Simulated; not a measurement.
# HSi–CH2, doublet: the ladder up to RCCSDT(Q)

Geometry: displaced at random from a stationary point.

```yaml
atoms:
  - { symbol: Si, position_ang: [0.0506, -0.0866, 0.5549] }
  - { symbol: C, position_ang: [-0.1142, 0.0989, -1.1289] }
  - { symbol: H, position_ang: [-0.0376, 1.0767, 1.4691] }
  - { symbol: H, position_ang: [0.0455, 1.0017, -1.5673] }
  - { symbol: H, position_ang: [-0.0576, -0.8428, -1.9114] }
```

Basis cc-pVDZ. Only valence electrons are correlated (noble-gas cores frozen), which leaves 11 electrons in 41 orbitals. R marks a restricted (for open shells ROHF) determinant, U an unrestricted one.

Full CI isn't at hand for all of this; RCCSDT(Q) serves as the reference, and is uncertain by about the last step of the cluster series. The frozen core follows each run's orbitals, which can shift R against U totals by a few meV.

Unrestricted rows (U) aren't spin-pure: their determinants' ⟨S²⟩ exceeds S(S+1) by up to 0.46, so they mix in states of higher spin. For open shells CISD is restricted-active-space CI with the open shells as a complete middle space.

The UHF ⟨S²⟩ is 1.205 and the T1 diagnostic (RCCSD) is 0.0241. The largest doubles amplitude (RCCSD) is 0.139 and the T1 diagnostic (UCCSD) is 0.0704.

```csv
level,E − E(RCCSDT(Q)) (meV),share of correlation (%),wall time
RHF,7296,0.00,–
UHF,6989,4.21,–
RMP2,1168,83.99,–
UMP2,1549,78.78,–
CISD,927,87.30,3.1 s
RCCSD,330,95.48,–
UCCSD,342,95.31,–
RCCSD(T),53,99.28,6.5 s
UCCSD(T),85,98.83,11 s
BCCD(T),54,99.26,3.8 s
RCCSDT,22,99.70,–
UCCSDT,21,99.71,–
UCCSDT(Q),-3,100.04,90 s
```

The correlation energy at RCCSDT(Q), counted from RHF, is -7.296 eV. That run took 78 s on 1 thread of Arm Neoverse V1, shared host.

Times hold each run's SCF and search for its determinant on a shared host, so for small cases they say little of a method's own cost; they ran on 1 thread of Arm Neoverse V1.
